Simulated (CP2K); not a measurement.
# B2NH4 (SMILES B[N]B) at RPA@BHandHLYP/3-21G (density fitting, minimax 1, ngrids 5, quadrature points 8)

What is the energy difference between two shapes of B2NH4 at RPA@BHandHLYP/3-21G (density fitting, minimax 1, ngrids 5, quadrature points 8)? 

The calculation is run with CP2K 2026.2.

## Step 1: The system as given

B2NH4 has 7 atoms, charge 0, and is taken as a doublet. As SMILES, `B[N]B`. The shape is that of a PBE0-D4/def2-TZVP optimisation. This is one conformer, not always the lowest.

Bond lengths: B1–N2 1.364 Å, N2–B3 1.364 Å, B1–H4 1.203 Å, B1–H5 1.203 Å, B3–H6 1.203 Å, B3–H7 1.203 Å. Angles: B1–N2–B3 179.5°, N2–B1–H4 120.0°, N2–B1–H5 119.8°, N2–B3–H6 119.8°, N2–B3–H7 120.0°, H4–B1–H5 120.2°, H6–B3–H7 120.2°.

## Step 2: The energy at RPA@BHandHLYP/3-21G (density fitting, minimax 1, ngrids 5, quadrature points 8)

File molecule.xyz:

```xyz
7

B     -1.116900     0.208400    -0.746200
N      0.009000    -0.016800    -0.009000
B      1.134500    -0.230000     0.732300
H     -1.409700    -0.541000    -1.640600
H     -1.814200     1.157300    -0.499400
H      1.422300     0.533400     1.616700
H      1.836300    -1.179100     0.500500
```

File qs.inp:

```
&GLOBAL
  PROJECT qs
  RUN_TYPE ENERGY
  PRINT_LEVEL MEDIUM
&END
&FORCE_EVAL
  METHOD QS
  &DFT
    BASIS_SET_FILE_NAME ./3_21g.basis
    POTENTIAL_FILE_NAME POTENTIAL
    AUTO_BASIS RI_AUX LARGE
    SORT_BASIS EXP
    MULTIPLICITY 2
    UKS T
    &QS
      METHOD GAPW
      EPS_DEFAULT 1.0E-10
    &END
    # plane-wave cutoff in Ry
    &MGRID
      CUTOFF 280
      REL_CUTOFF 50
      NGRIDS 5
    &END
    # isolated system
    &POISSON
      PERIODIC NONE
      POISSON_SOLVER MULTIPOLE
    &END
    &SCF
      SCF_GUESS ATOMIC
      EPS_SCF 1.0E-06
      MAX_SCF 30
      &OT
        MINIMIZER DIIS
        PRECONDITIONER FULL_ALL
      &END
      &OUTER_SCF
        EPS_SCF 1.0E-06
        MAX_SCF 8
      &END
    &END
    # exchange and correlation
    &XC
      &XC_FUNCTIONAL
        &HYB_GGA_XC_BHANDHLYP
        &END
      &END
      # exact exchange
      &HF
        FRACTION 0.5
        &SCREENING
          EPS_SCHWARZ 1.0E-09
        &END
        &MEMORY
          MAX_MEMORY 1050
        &END
      &END
      # correlation from orbitals
      &WF_CORRELATION
        &RI_RPA
          QUADRATURE_POINTS 8
          MINIMAX_QUADRATURE T
          &HF
            FRACTION 1
            &SCREENING
              EPS_SCHWARZ 1.0E-09
            &END
            &MEMORY
              MAX_MEMORY 1050
            &END
          &END
        &END
        MEMORY 900
        &INTEGRALS
          ERI_METHOD OS
        &END
        &LOW_SCALING
        &END
      &END
    &END
    &PRINT
      &MOMENTS
        PERIODIC F
        REFERENCE COM
        MAX_MOMENT 1
      &END
      &MO_CUBES
        NLUMO 5
        NHOMO -1
        WRITE_CUBE F
      &END
      &HIRSHFELD OFF
      &END
    &END
  &END
  # atoms, cell and kinds
  &SUBSYS
    # vacuum box
    &CELL
      ABC 10.7 9.3 10.3
      PERIODIC NONE
    &END
    &TOPOLOGY
      COORD_FILE_NAME molecule.xyz
      COORD_FILE_FORMAT XYZ
      &CENTER_COORDINATES
      &END
    &END
    &KIND B
      BASIS_SET 3-21G
      POTENTIAL ALL
    &END
    &KIND N
      BASIS_SET 3-21G
      POTENTIAL ALL
    &END
    &KIND H
      BASIS_SET 3-21G
      POTENTIAL ALL
    &END
  &END
&END
```

Started as:

```console
$ OMP_NUM_THREADS=1 cp2k.psmp -i qs.inp -o qs.out
```

Log:

```text
CP2K| version string:                                       CP2K version 2026.2
[...]
 GLOBAL| Method name                                                        CP2K
[...]
 GLOBAL| Run type                                                         ENERGY
[...]
 DFT| Spin unrestricted (spin-polarized) Kohn-Sham calculation               UKS
 DFT| Multiplicity                                                             2
[...]
 DFT| Charge                                                                   0
[...]
 FUNCTIONAL| HYB_GGA_XC_BHANDHLYP:
[...]
 QS| Method:                                                                GAPW
[...]
 QS| Density cutoff [a.u.]:                                                140.0
[...]
 QS| Relative density cutoff [a.u.]:                                        25.0
[...]
                             - Atoms:                                          7
[...]
                             - Spherical basis functions:                     35
[...]
 Number of electrons:                                                         11
[...]
     1 OT DIIS     0.15E+00    1.3     0.13458991      -102.7705863312 -1.03E+02
[...]
     3 OT DIIS     0.15E+00    1.1     0.00000063      -106.1951240174 -1.11E-09
  *** SCF run converged in     3 steps ***
[...]
  Overlap energy of the core charge distribution:               0.00003787873717
  Self energy of the core charge distribution:                -85.94614819627601
  Core Hamiltonian energy:                                    -17.83242646461567
  Hartree energy:                                              34.46068341232629
  Exchange-correlation energy:                                 -4.02939359977123
  Hartree-Fock Exchange energy:                                -7.86869660978494
[...]
                     Mulliken Population Analysis
 #  Atom  Element  Kind  Atomic population (alpha,beta) Net charge  Spin moment
       1     B        1         2.277582     2.471094     0.251324    -0.193512
       2     N        2         4.209958     3.302918    -0.512876     0.907041
       3     B        1         2.277582     2.471119     0.251299    -0.193537
       4     H        3         0.558570     0.438973     0.002457     0.119597
       5     H        3         0.558859     0.438471     0.002671     0.120388
       6     H        3         0.558902     0.438460     0.002639     0.120442
       7     H        3         0.558548     0.438966     0.002486     0.119582
 # Total charge and spin       11.000000    10.000000    -0.000000     1.000000
[...]
  Dipole moment [Debye]
    X=  0.2327216E-03 Y=  0.1735895E-02 Z= -0.1795280E-03  Total=      0.0017606
[...]
 WARNING : did not converge in ot_eigensolver
 number of iterations          299  exceeded maximum
 current gradient / target gradient   1.1791005301859856E-004  /    1.0000000000000001E-005
[...]
 HOMO - LUMO gap [eV] :    9.103341
[...]
 ENERGY| Total FORCE_EVAL ( QS ) energy [hartree]           -105.841732671802205
[...]
```

Wall time 39 s (1 thread of Arm Neoverse V2, shared host); peak memory 0.71 GiB.

## Step 3: The distorted shape at the same level

File molecule.xyz:

```xyz
7

B     -1.126134     0.223452    -0.773489
N      0.011379    -0.031837    -0.001800
B      1.110011    -0.224299     0.739843
H     -1.399996    -0.527406    -1.661543
H     -1.818782     1.147252    -0.481989
H      1.430007     0.513030     1.626119
H      1.866157    -1.145219     0.501945
```

File gas.inp:

```
&GLOBAL
  PROJECT gas
  RUN_TYPE ENERGY
  PRINT_LEVEL MEDIUM
&END GLOBAL

&FORCE_EVAL
  METHOD QUICKSTEP
  &DFT
    BASIS_SET_FILE_NAME ./3_21g.basis
    POTENTIAL_FILE_NAME POTENTIAL
    AUTO_BASIS RI_AUX LARGE
    SORT_BASIS EXP
    MULTIPLICITY 2
    SPIN_POLARIZED T
    &QS
      METHOD GAPW
      EPS_DEFAULT 1.0E-10
    &END QS
    &MGRID
      CUTOFF 280
      REL_CUTOFF 50
      NGRIDS 5
    &END MGRID
    &POISSON
      PERIODIC NONE
      POISSON_SOLVER MULTIPOLE
    &END POISSON
    &SCF
      SCF_GUESS ATOMIC
      EPS_SCF 1.0E-06
      MAX_SCF 30
      &OT
        MINIMIZER DIIS
        PRECONDITIONER FULL_ALL
      &END OT
      &OUTER_SCF
        EPS_SCF 1.0E-06
        MAX_SCF 8
      &END OUTER_SCF
    &END SCF
    &XC
      &XC_FUNCTIONAL
        &HYB_GGA_XC_BHANDHLYP
        &END HYB_GGA_XC_BHANDHLYP
      &END XC_FUNCTIONAL
      &HF
        FRACTION 0.5
        &SCREENING
          EPS_SCHWARZ 1.0E-09
        &END SCREENING
        &MEMORY
          MAX_MEMORY 1050
        &END MEMORY
      &END HF
      &WF_CORRELATION
        &RI_RPA
          QUADRATURE_POINTS 8
          MINIMAX_QUADRATURE T
          &HF
            FRACTION 1
            &SCREENING
              EPS_SCHWARZ 1.0E-09
            &END SCREENING
            &MEMORY
              MAX_MEMORY 1050
            &END MEMORY
          &END HF
        &END RI_RPA
        MEMORY 900
        &INTEGRALS
          ERI_METHOD OS
        &END INTEGRALS
        &LOW_SCALING
        &END LOW_SCALING
      &END WF_CORRELATION
    &END XC
    &PRINT
      &MOMENTS
        PERIODIC F
        REFERENCE COM
        MAX_MOMENT 1
      &END MOMENTS
      &MO_CUBES
        NLUMO 5
        NHOMO -1
        WRITE_CUBE F
      &END MO_CUBES
      &HIRSHFELD OFF
      &END HIRSHFELD
    &END PRINT
  &END DFT
  &SUBSYS
    &CELL
      ABC 10.7 9.3 10.3
      PERIODIC NONE
    &END CELL
    &TOPOLOGY
      COORD_FILE_NAME molecule.xyz
      COORD_FILE_FORMAT XYZ
      &CENTER_COORDINATES
      &END CENTER_COORDINATES
    &END TOPOLOGY
    &KIND B
      BASIS_SET 3-21G
      POTENTIAL ALL
    &END KIND
    &KIND N
      BASIS_SET 3-21G
      POTENTIAL ALL
    &END KIND
    &KIND H
      BASIS_SET 3-21G
      POTENTIAL ALL
    &END KIND
  &END SUBSYS
&END FORCE_EVAL
```

Started as:

```console
$ OMP_NUM_THREADS=1 cp2k.psmp gas.inp > gas.out
```

Log:

```text
CP2K| version string:                                       CP2K version 2026.2
[...]
 GLOBAL| Method name                                                        CP2K
[...]
 GLOBAL| Run type                                                         ENERGY
[...]
 DFT| Spin unrestricted (spin-polarized) Kohn-Sham calculation               UKS
 DFT| Multiplicity                                                             2
[...]
 DFT| Charge                                                                   0
[...]
 FUNCTIONAL| HYB_GGA_XC_BHANDHLYP:
[...]
 QS| Method:                                                                GAPW
[...]
 QS| Density cutoff [a.u.]:                                                140.0
[...]
 QS| Relative density cutoff [a.u.]:                                        25.0
[...]
                             - Atoms:                                          7
[...]
                             - Spherical basis functions:                     35
[...]
 Number of electrons:                                                         11
[...]
     1 OT DIIS     0.15E+00    1.3     0.13285924      -102.8590502703 -1.03E+02
[...]
     3 OT DIIS     0.15E+00    1.1     0.00000073      -106.1937468101 -1.22E-09
  *** SCF run converged in     3 steps ***
[...]
  Overlap energy of the core charge distribution:               0.00004096785479
  Self energy of the core charge distribution:                -85.94614819627601
  Core Hamiltonian energy:                                    -17.83192632448311
  Hartree energy:                                              34.46426613882779
  Exchange-correlation energy:                                 -4.03015615026795
  Hartree-Fock Exchange energy:                                -7.86917282647777
[...]
                     Mulliken Population Analysis
 #  Atom  Element  Kind  Atomic population (alpha,beta) Net charge  Spin moment
       1     B        1         2.278041     2.450584     0.271376    -0.172543
       2     N        2         4.210598     3.303250    -0.513848     0.907348
       3     B        1         2.278194     2.491154     0.230651    -0.212960
       4     H        3         0.550101     0.448667     0.001232     0.101433
       5     H        3         0.550679     0.447173     0.002147     0.103506
       6     H        3         0.564119     0.430381     0.005500     0.133737
       7     H        3         0.568268     0.428790     0.002942     0.139478
 # Total charge and spin       11.000000    10.000000    -0.000000     1.000000
[...]
  Dipole moment [Debye]
    X= -0.1834358E+00 Y=  0.8683251E-01 Z= -0.1183057E+00  Total=      0.2349145
[...]
 HOMO - LUMO gap [eV] :    9.073377
[...]
 ENERGY| Total FORCE_EVAL ( QS ) energy [hartree]           -105.840483619102585
[...]
```

It took 39 s on 1 thread of Arm Neoverse V2, shared host; peak memory 0.71 GiB.

## Step 4: Results

At RPA@BHandHLYP/3-21G (density fitting, minimax 1, ngrids 5, quadrature points 8):

| quantity | value |
| --- | --- |
| first shape: total energy | -105.84173 Eh |
| first shape: dipole moment (of the density that the program reports) | 0.00 D |
| first shape: HOMO energy (BHandHLYP Kohn–Sham orbitals) (highest over α and β) | -8.58 eV |
| first shape: LUMO energy (BHandHLYP Kohn–Sham orbitals) (lowest over α and β) | -1.56 eV |
| first shape: RPA correlation energy | -289.4 mEh |
| first shape: ⟨S²⟩ of the reference determinant | 0.760 |
| distorted shape: total energy | -105.84048 Eh |
| distorted shape: dipole moment (of the density that the program reports) | 0.23 D |
| distorted shape: HOMO energy (BHandHLYP Kohn–Sham orbitals) (highest over α and β) | -8.58 eV |
| distorted shape: LUMO energy (BHandHLYP Kohn–Sham orbitals) (lowest over α and β) | -1.56 eV |
| distorted shape: RPA correlation energy | -289.5 mEh |
| distorted shape: ⟨S²⟩ of the reference determinant | 0.760 |
| energy change with the atoms displaced | 0.034 eV |

In words: With the atoms displaced the energy rises by 0.03 eV (0.8 kcal/mol). The first shape isn't relaxed at this level, so the change isn't measured from a minimum. 
